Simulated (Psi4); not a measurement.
# BF (SMILES [B]F), step by step, part 2 of 2

Psi4 1.11. Earlier steps stand in the parts before.

## (4) The doublet cation: a structure relaxation at UB97-3c/def2-mTZVP (density fitting) (run 3)

bf.xyz reads:

```xyz
2
BF
B      0.000000     0.000000    -0.018065
F      0.000000     0.000000     1.254859
```

bf.py reads:

```python
import psi4

psi4.set_memory('1600 MB')
psi4.set_num_threads(1)
psi4.core.set_output_file('output.dat', False)

with open('bf.xyz') as f:
    atoms = ''.join(f.readlines()[2:])
m = psi4.geometry('1 2\n' + atoms + 'symmetry c1')

psi4.set_options({
    'reference': 'uks',
})

E = psi4.optimize("b97-3c")
print('E =', round(E, 9))
print(m.to_string(dtype='xyz', units='Angstrom'))
```

Launch:

```bash
$ python bf.py
```

output.dat:

```text
gradient() will perform analytic gradient computation.

   => Loading Basis Set <=

    Name: DEF2-MTZVP
    Role: ORBITAL
    Keyword: BASIS

   => B973C: Empirical Dispersion <=

        s6 =       1.000000
        s8 =       1.500000
        a1 =       0.370000
        a2 =       4.100000
        s9 =       1.000000

         ---------------------------------------------------------
                                   SCF
                              UKS Reference
                        1 Threads,   1525 MiB Core
         ---------------------------------------------------------

  ==> Geometry <==

    Molecular point group: c1
    Full point group: C_inf_v

    Geometry (in Angstrom), charge = 1, multiplicity = 2:

       Center              X                  Y                   Z               Mass
    ------------   -----------------  -----------------  -----------------  -----------------
         B            0.000000000000     0.000000000000    -0.805910365638    11.009305360000
         F            0.000000000000     0.000000000000     0.467013634362    18.998403162730

  Running in c1 symmetry.

  Rotational constants: A = ************  B =      1.49261  C =      1.49261 [cm^-1]
  Rotational constants: A = ************  B =  44747.42667  C =  44747.42667 [MHz]
  Nuclear repulsion =   18.707302619912895

  Charge       = 1
  Multiplicity = 2
  Electrons    = 13
  Nalpha       = 7
  Nbeta        = 6

  ==> Algorithm <==

  SCF Algorithm Type is DF.
  DIIS enabled.
  MOM disabled.
  Fractional occupation disabled.
  Guess Type is SAD.
  Energy threshold   = 1.00e-08
  Density threshold  = 1.00e-08
  Integral threshold = 1.00e-12

  ==> Primary Basis <==

  Basis Set: DEF2-MTZVP
    Blend: DEF2-MTZVP
    Number of shells: 18
    Number of basis functions: 38
    Number of Cartesian functions: 40
    Spherical Harmonics?: true
    Max angular momentum: 2

  ==> DFT Potential <==

   => LibXC <=

    Version 7.1.2

   => Composite Functional: B973C <=

    Deriv               =              1
    GGA                 =           TRUE
    Meta                =          FALSE

    Exchange Hybrid     =          FALSE
    MP2 Hybrid          =          FALSE

   => Exchange-Correlation Functionals <=

   => LibXC Density Thresholds  <==

    XC_GGA_XC_B97_3C:  1.00E-14

   => Molecular Quadrature <=

    Radial Scheme          =       TREUTLER
    Pruning Scheme         =           NONE
    Nuclear Scheme         =       TREUTLER

    Blocking Scheme        =         OCTREE
    BS radius alpha        =              1
    Pruning alpha          =              1
    Radial Points          =             75
    Spherical Points       =            302
    Total Points           =          44048
    Total Blocks           =            406
    Max Points             =            255
    Max Functions          =             38
    Weights Tolerance      =       1.00E-15

   => Loading Basis Set <=

    Name: (DEF2-MTZVP AUX)
    Role: JKFIT
    Keyword: DF_BASIS_SCF

  ==> Integral Setup <==

  DFHelper Memory: AOs need 0.002 GiB; user supplied 1.073 GiB.
  SCF_SUBTYPE=INCORE selected. In-core MEM_DF algorithm will be used.
  Using in-core AOs.

  ==> MemDFJK: Density-Fitted J/K Matrices <==

    J tasked:                   Yes
    K tasked:                    No
    wK tasked:                   No
    Memory [MiB]:              1098
    Algorithm:                 Core
    Schwarz Cutoff:           1E-12
    Mask sparsity (%):       0.1385
    Fitting Condition:        1E-10

   => Auxiliary Basis Set <=

  Basis Set: (DEF2-MTZVP AUX)
    Blend: DEF2-UNIVERSAL-JKFIT
    Number of shells: 50
    Number of basis functions: 152
    Number of Cartesian functions: 182
    Spherical Harmonics?: true
    Max angular momentum: 4

  Cached 100.0% of DFT collocation blocks in 0.044 [GiB].

  Minimum eigenvalue in the overlap matrix is 6.9399330630E-03.
  Reciprocal condition number of the overlap matrix is 1.5938072978E-03.
    Using symmetric orthogonalization.

  ==> Pre-Iterations <==

  SCF Guess: Superposition of Atomic Densities via on-the-fly atomic UHF (no occupation information).

   -------------------------
    Irrep   Nso     Nmo
   -------------------------
     A         38      38
   -------------------------
    Total      38      38
   -------------------------

  ==> Iterations <==

                           Total Energy        Delta E     RMS |[F,P]|

   @DF-UKS iter SAD:  -124.22602281685172   -1.24226e+02   0.00000e+00
   @DF-UKS iter   1:  -124.16087218260800    6.51506e-02   9.46322e-03 DIIS/ADIIS
   @DF-UKS iter   2:  -123.68220906584398    4.78663e-01   3.29363e-02 DIIS/ADIIS
   @DF-UKS iter   3:  -124.20352877775650   -5.21320e-01   2.91542e-03 DIIS/ADIIS
   @DF-UKS iter   4:  -124.20703027561130   -3.50150e-03   2.57102e-04 DIIS/ADIIS
   @DF-UKS iter   5:  -124.20712203089691   -9.17553e-05   7.87323e-05 DIIS
   @DF-UKS iter   6:  -124.20713393135165   -1.19005e-05   4.10364e-05 DIIS
   @DF-UKS iter   7:  -124.20713516954731   -1.23820e-06   6.77815e-06 DIIS
   @DF-UKS iter   8:  -124.20713524938107   -7.98338e-08   7.59506e-07 DIIS
   @DF-UKS iter   9:  -124.20713524979422   -4.13152e-10   8.67909e-08 DIIS
   @DF-UKS iter  10:  -124.20713524980236   -8.14282e-12   1.86007e-08 DIIS
   @DF-UKS iter  11:  -124.20713524980290   -5.40012e-13   5.45484e-09 DIIS
  Energy and wave function converged.

  ==> Post-Iterations <==

   Electrons on quadrature grid:
      Nalpha   =    7.0000017919 ; deviation = 1.792e-06
      Nbeta    =    6.0000018239 ; deviation = 1.824e-06
      Ntotal   =   13.0000036158 ; deviation = 3.616e-06

[... 2 lines left out ...]
   @S^2 Observed:                7.514143127E-01
[... 34 lines left out ...]
    Final Occupation by Irrep:
[... 11 lines left out ...]
    One-Electron Energy =                -203.7680232411674126
[... 2 lines left out ...]
    Empirical Dispersion Energy =          -0.0050608595866000
[... 25 lines left out ...]
 Dipole X            :          0.0000000            0.0000000            0.0000000
[... 72 lines left out ...]
    Weights Tolerance      =       1.00E-15
[... 40 lines left out ...]
	   Step    Total Energy     Delta E     Max Force     RMS Force      Max Disp      RMS Disp   ~
[... 113 lines left out ...]
                           Total Energy        Delta E     RMS |[F,P]|
[... 3 lines left out ...]
   @DF-UKS iter   2:  -124.20785020443077    1.61136e-03   2.11786e-03 DIIS/ADIIS
[... 2 lines left out ...]
   @DF-UKS iter   5:  -124.20989832500365   -8.63918e-07   5.59355e-06 DIIS
[... 2 lines left out ...]
   @DF-UKS iter   8:  -124.20989838824943   -7.33394e-10   5.46918e-08 DIIS
[... 2 lines left out ...]
  Energy and wave function converged.
[... 10 lines left out ...]
   @S^2 Observed:                7.512942405E-01
[... 3 lines left out ...]
    Final Occupation by Irrep:
[... 11 lines left out ...]
    One-Electron Energy =                -204.8673031342345894
[... 2 lines left out ...]
    Empirical Dispersion Energy =          -0.0057513825775321
[... 25 lines left out ...]
 Dipole X            :         -0.0000000            0.0000000           -0.0000000
[... 41 lines left out ...]
    Weights Tolerance      =       1.00E-15
[... 40 lines left out ...]
	   Step    Total Energy     Delta E     Max Force     RMS Force      Max Disp      RMS Disp
[... 82 lines left out ...]
                           Total Energy        Delta E     RMS |[F,P]|
[... 3 lines left out ...]
   @DF-UKS iter   2:  -124.20980026668813    1.89609e-04   7.31314e-04 DIIS/ADIIS
[... 2 lines left out ...]
   @DF-UKS iter   5:  -124.21004371504090   -4.47538e-07   6.06968e-06 DIIS
[... 2 lines left out ...]
   @DF-UKS iter   8:  -124.21004390022195   -7.82165e-11   2.07665e-08 DIIS
[... 10 lines left out ...]
   @Spin Contamination Metric:   1.245737708E-03
[... 2 lines left out ...]
   @S   Expected:                5.000000000E-01
[... 9 lines left out ...]
  @DF-UKS Final Energy:  -124.21004390022233
[... 5 lines left out ...]
    Two-Electron Energy =                  75.5963979650309312
[... 2 lines left out ...]
    VV10 Nonlocal Energy =                  0.0000000000000000
[... 25 lines left out ...]
 Dipole Y            :          0.0000000            0.0000000            0.0000000
[... 74 lines left out ...]
	                                 ==> Convergence Check <==
[... 8 lines left out ...]
	  Convergence Criteria     1.00e-06 *    3.00e-04 *             o    1.20e-03 *             o
[... 82 lines left out ...]
   @DF-UKS iter   0:  -124.20741601274896   -1.24207e+02   1.85251e-04
[... 2 lines left out ...]
   @DF-UKS iter   3:  -124.21004821347145   -7.96642e-06   6.87957e-06 DIIS
[... 2 lines left out ...]
   @DF-UKS iter   6:  -124.21004827889934   -8.32090e-09   2.48975e-07 DIIS
[... 2 lines left out ...]
  Energy and wave function converged.
[... 10 lines left out ...]
   @S^2 Observed:                7.512536228E-01
[... 3 lines left out ...]
    Final Occupation by Irrep:
[... 11 lines left out ...]
    One-Electron Energy =                -205.1752525494088673
[... 2 lines left out ...]
    Empirical Dispersion Energy =          -0.0059558737043517
[... 25 lines left out ...]
 Dipole X            :          0.0000000            0.0000000            0.0000000
[... 41 lines left out ...]
    Weights Tolerance      =       1.00E-15
[... 40 lines left out ...]
	   Step    Total Energy     Delta E     Max Force     RMS Force      Max Disp      RMS Disp
[... 82 lines left out ...]
                           Total Energy        Delta E     RMS |[F,P]|
[... 3 lines left out ...]
   @DF-UKS iter   2:  -124.21004821133961    1.88189e-07   2.29782e-05 DIIS
[... 2 lines left out ...]
   @DF-UKS iter   5:  -124.21004845230993   -6.21014e-10   2.19894e-07 DIIS
[... 2 lines left out ...]
  Energy and wave function converged.
[... 1 line left out ...]
  ==> Post-Iterations <==

   Electrons on quadrature grid:
      Nalpha   =    7.0000013569 ; deviation = 1.357e-06
      Nbeta    =    6.0000013757 ; deviation = 1.376e-06
      Ntotal   =   13.0000027327 ; deviation = 2.733e-06

   @Spin Contamination Metric:   1.252213094E-03
   @S^2 Expected:                7.500000000E-01
   @S^2 Observed:                7.512522131E-01
   @S   Expected:                5.000000000E-01
   @S   Observed:                5.000000000E-01

    Orbital Energies [Eh]
    ---------------------

    Alpha Occupied:

       1A    -24.676893     2A     -7.068456     3A     -1.552980
       4A     -0.890200     5A     -0.806349     6A     -0.806349
       7A     -0.657283

    Alpha Virtual:

       8A     -0.423072     9A     -0.423072    10A     -0.192439
      11A     -0.144232    12A     -0.107135    13A     -0.107135
      14A     -0.000221    15A      0.277013    16A      0.277013
[... 6 lines of this table left out ...]
      35A      3.160492    36A      3.881671    37A     12.951921
      38A     56.132330

    Beta Occupied:

       1A    -24.676354     2A     -7.061427     3A     -1.550337
       4A     -0.884312     5A     -0.804122     6A     -0.804122

    Beta Virtual:

       7A     -0.646647     8A     -0.396667     9A     -0.396667
      10A     -0.184543    11A     -0.006040    12A     -0.006040
      13A      0.010840    14A      0.096513    15A      0.288003
[... 7 lines of this table left out ...]
      37A     12.958740    38A     56.133414

    Final Occupation by Irrep:
              A
    DOCC [     6 ]
    SOCC [     1 ]
    NA   [     7 ]
    NB   [     6 ]

  @DF-UKS Final Energy:  -124.21004845255362

   => Energetics <=

    Nuclear Repulsion Energy =             19.4904797278111630
    One-Electron Energy =                -205.1867598680647689
    Two-Electron Energy =                  75.5706998135034951
    DFT Exchange-Correlation Energy =     -14.0785045143657808
    Empirical Dispersion Energy =          -0.0059636114377328
    VV10 Nonlocal Energy =                  0.0000000000000000
    Total Energy =                       -124.2100484525536217

  UHF NO Occupations:
  HONO-2 :    5  A 1.9997175
  HONO-1 :    6  A 1.9997175
  HONO-0 :    7  A 1.0000000
  LUNO+0 :    8  A 0.0002825
  LUNO+1 :    9  A 0.0002825
  LUNO+2 :   10  A 0.0000597
  LUNO+3 :   11  A 0.0000009

Computation Completed

Properties will be evaluated at   0.000000,   0.000000,   0.000000 [a0]

Properties computed using the SCF density matrix

 Multipole Moments:

 ------------------------------------------------------------------------------------
     Multipole            Electronic (a.u.)      Nuclear  (a.u.)        Total (a.u.)
 ------------------------------------------------------------------------------------

 L = 1.  Multiply by 2.5417464519 to convert [e a0] to [Debye]
 Dipole X            :          0.0000000            0.0000000            0.0000000
 Dipole Y            :          0.0000000            0.0000000            0.0000000
 Dipole Z            :         -1.6161139            0.3148215           -1.3012924
 Magnitude           :                                                    1.3012924

 ------------------------------------------------------------------------------------

	total time  =          1 seconds =       0.02 minutes

         ------------------------------------------------------------
                                   SCF GRAD
         ------------------------------------------------------------

  ==> Geometry <==

    Molecular point group: c1
    Full point group: C_inf_v

    Geometry (in Angstrom), charge = 1, multiplicity = 2:

       Center              X                  Y                   Z               Mass
    ------------   -----------------  -----------------  -----------------  -----------------
         B            0.000000000000     0.000000000000    -0.773526834899    11.009305360000
         F            0.000000000000     0.000000000000     0.448247837285    18.998403162730

  Nuclear repulsion =   19.490479727811163

   => Molecular Quadrature <=

    Radial Scheme          =       TREUTLER
    Pruning Scheme         =           NONE
    Nuclear Scheme         =       TREUTLER

    Blocking Scheme        =         OCTREE
    BS radius alpha        =              1
    Pruning alpha          =              1
    Radial Points          =             75
    Spherical Points       =            302
    Total Points           =          44040
    Total Blocks           =            405
    Max Points             =            255
    Max Functions          =             38
    Weights Tolerance      =       1.00E-15

  -Total Gradient:
     Atom            X                  Y                   Z
    ------   -----------------  -----------------  -----------------
       1        0.000000000000    -0.000000000000     0.000077206261
       2        0.000000000000     0.000000000000    -0.000078448576

	total time  =          0 seconds =       0.00 minutes

    			-----------------------------------------

    			 OPTKING 3.0: for geometry optimizations

    			        with contributions from

    			-----------------------------------------

	                            ===> Fragment 1 <==

	 Z (Atomic Numbers)          Masses                          Geom
	       5.000000            11.009305          0.00000000  0.00000000 -1.46175387
	       9.000000            18.998403          0.00000000  0.00000000  0.84706565

	 - Coordinate -           - BOHR/RAD -       - ANG/DEG -
	 R(1,2)           =         2.308820           1.221775

	        --- Internal Coordinate Step in ANG or DEG, aJ/ANG or AJ/DEG ---
	-------------------------------------------------------------------------------
	           Coordinate      Previous         Force          Change          New
	           ----------      --------        ------          ------        ------
	               R(1,2)       1.22177        0.00064        0.00007       1.22184
	-------------------------------------------------------------------------------

	                                 ==> Convergence Check <==

	Measures of convergence in internal coordinates in au.

	Criteria marked as inactive (o), active & met (*), and active & unmet ( ).

	----------------------------------------------------------------------------------------------
	   Step    Total Energy     Delta E     Max Force     RMS Force      Max Disp      RMS Disp
	----------------------------------------------------------------------------------------------
	  Convergence Criteria     1.00e-06 *    3.00e-04 *             o    1.20e-03 *             o
	----------------------------------------------------------------------------------------------
	     5    -124.21004845   -1.74e-07 *    7.78e-05 *    7.78e-05 o    1.31e-04 *    1.31e-04 o  ~
	----------------------------------------------------------------------------------------------

Next Geometry in Ang
	Fragment 1 (Ang)

	    B   0.0000000000   0.0000000000  -0.7735615617
	    F   0.0000000000   0.0000000000   0.4482825641

    Final optimized geometry and variables:
    Molecular point group: c1
    Full point group: C_inf_v

    Geometry (in Angstrom), charge = 1, multiplicity = 2:

    B            0.000000000000     0.000000000000    -0.773526834899
    F            0.000000000000     0.000000000000     0.448247837285

[set-up sections that repeat, and orbital energies of the middle runs, are left out above]
```

Standard output:

```text
Some dependencies such as QCElemental have not yet finished migration to pydantic v2. If issues are encountered please downgrade pydantic or upgrade QCElemental as appropriate
Optimizer: Optimization complete!
E = -124.210048453
2
1 2 BF
B                     0.000000000000     0.000000000000    -0.773526834899
F                     0.000000000000     0.000000000000     0.448247837285
```

It took 11 s on 1 thread of Intel Xeon at 2.80GHz (Skylake/Cascade Lake), shared host; peak memory 0.27 GiB.

Steps, from the record of the run:

| step | energy from the first frame kept (eV) | largest force (eV/Å) |
| --- | --- | --- |
| 0 | 0.0000 | 2.9491 |
| 1 | -0.0752 | 0.7268 |
| 2 | -0.0791 | 0.1330 |
| 3 | -0.0793 | 0.0231 |
| 4 | -0.0793 | 0.0040 |

After the run. Bond lengths: B1–F2 1.222 Å.

## (5) The energy at B97-3c/def2-mTZVP (density fitting) (run 4)

calc.py reads:

```python
import psi4

psi4.set_memory(1600000000)
psi4.set_num_threads(1)
psi4.core.set_output_file('psi4.out', False)

m = psi4.geometry("""
0 1
B      0.00000000     0.00000000     0.02705899
F      0.00000000     0.00000000     2.33587723
units bohr
symmetry c1
""")

e_tot, wfn = psi4.energy("b97-3c", molecule=m, return_wfn=True)
print(f'total energy {e_tot:.8f} hartree = {e_tot * 27.211386:.5f} eV')
```

Launch:

```bash
$ python calc.py
```

psi4.out (excerpt; [...] marks lines left out):

```text
[...]
  Running in c1 symmetry.
[...]
  Nuclear repulsion =   19.490490511717372
[...]
  Multiplicity = 1
[...]
  Nalpha       = 7
  Nbeta        = 7
[...]
    Number of basis functions: 38
[...]
   @DF-RKS iter   1:  -124.56627019568742   -3.01705e-01   9.83086e-03 DIIS/ADIIS
[...]
   @DF-RKS iter   7:  -124.61265347676108   -4.66873e-09   4.94550e-07 DIIS
[...]
    Orbital Energies [Eh]
    ---------------------
    Doubly Occupied:
       1A    -24.338206     2A     -6.618161     3A     -1.224548
       4A     -0.571180     5A     -0.488626     6A     -0.488626
       7A     -0.243197
[...]
  @DF-RKS Final Energy:  -124.61265347676108
   => Energetics <=
    Nuclear Repulsion Energy =             19.4904905117173719
    One-Electron Energy =                -210.0757595663266670
    Two-Electron Energy =                  80.3454565510196232
    DFT Exchange-Correlation Energy =     -14.3668773486283747
    Empirical Dispersion Energy =          -0.0059636245430419
    VV10 Nonlocal Energy =                  0.0000000000000000
    Total Energy =                       -124.6126534767610821
[...]
 Multipole Moments:
 ------------------------------------------------------------------------------------
     Multipole            Electronic (a.u.)      Nuclear  (a.u.)        Total (a.u.)
 ------------------------------------------------------------------------------------
 L = 1.  Multiply by 2.5417464519 to convert [e a0] to [Debye]
 Dipole X            :          0.0000000            0.0000000            0.0000000
 Dipole Y            :          0.0000000            0.0000000            0.0000000
 Dipole Z            :          0.1790567            0.3148213            0.4938780
 Magnitude           :                                                    0.4938780
[...]
```

On the terminal:

```text
total energy -124.61265348 hartree = -3390.88301 eV
```

Wall time 3.9 s (1 thread of Intel Xeon at 2.80GHz (Skylake/Cascade Lake), shared host); peak memory 0.24 GiB.

## (6) Outcome

The summary covers parts 1 to 2.

| quantity | value |
| --- | --- |
| run 1, B97-3c/def2-mTZVP: total energy at the end | -124.61528 Eh |
| run 1, B97-3c/def2-mTZVP: dipole moment | 1.00 D |
| run 1, B97-3c/def2-mTZVP: HOMO energy | -6.77 eV |
| run 1, B97-3c/def2-mTZVP: LUMO energy | -1.99 eV |
| run 1, B97-3c/def2-mTZVP: HOMO–LUMO gap | 4.79 eV |
| run 1, B97-3c/def2-mTZVP: bond length | 1.273 Å |
| doublet cation, run 2: total energy | -124.20714 Eh |
| doublet cation, run 2: HOMO energy (highest over α and β) | -18.00 eV |
| doublet cation, run 2: ⟨S²⟩ | 0.751 |
| doublet cation, run 3: total energy at the end | -124.21005 Eh |
| doublet cation, run 3: HOMO energy (highest over α and β) | -17.89 eV |
| doublet cation, run 3: LUMO energy (lowest over α and β) | -17.60 eV |
| doublet cation, run 3: bond length | 1.222 Å |
| doublet cation, run 3: ⟨S²⟩ | 0.751 |
| run 4, B97-3c/def2-mTZVP: total energy | -124.61265 Eh |
| run 4, B97-3c/def2-mTZVP: dipole moment | 1.26 D |
| run 4, B97-3c/def2-mTZVP: HOMO energy | -6.62 eV |
| run 4, B97-3c/def2-mTZVP: LUMO energy | -1.73 eV |
| run 4, B97-3c/def2-mTZVP: HOMO–LUMO gap | 4.88 eV |
| adiabatic ionisation energy (to the doublet cation, no zero-point term) | 11.027 eV |

In words: The adiabatic ionisation energy (to the doublet cation, no zero-point term) is 11.03 eV (254 kcal/mol). The optimisation (run 1, B97-3c/def2-mTZVP) took 4 steps and changed the energy by -0.021 eV. The optimisation (doublet cation, run 3) took 5 steps and changed the energy by -0.079 eV.
